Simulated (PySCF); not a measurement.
PySCF input:

```python
from pyscf import gto, scf, dft

mol = gto.M(
    atom='''
    C    -1.12170049   -0.06477832   -0.00321981
    S     0.70892160    0.04094030    0.00203494
    H    -1.49834475   -0.72773810   -0.79531264
    H    -1.51919535   -0.45321230    0.94541316
    H    -1.59500260    0.91457557   -0.16334069
    ''',
    basis='def2-tzvpd',
    charge=-1,
    spin=0,
    verbose=4,
)

mf = dft.RKS(mol, xc='pw6b95').density_fit(auxbasis='def2-universal-jkfit')
mf.grids.level = 3
mf.conv_tol = 1e-9
mf.max_cycle = 100
mf.max_memory = 1500
mf.kernel()
if not mf.converged:
    mf = mf.newton()
    mf.kernel(mf.make_rdm1())
mf.analyze()
```

Task: Which total energy does the run end on?

Result: -438.52222 Eh (PW6B95/def2-TZVPD).
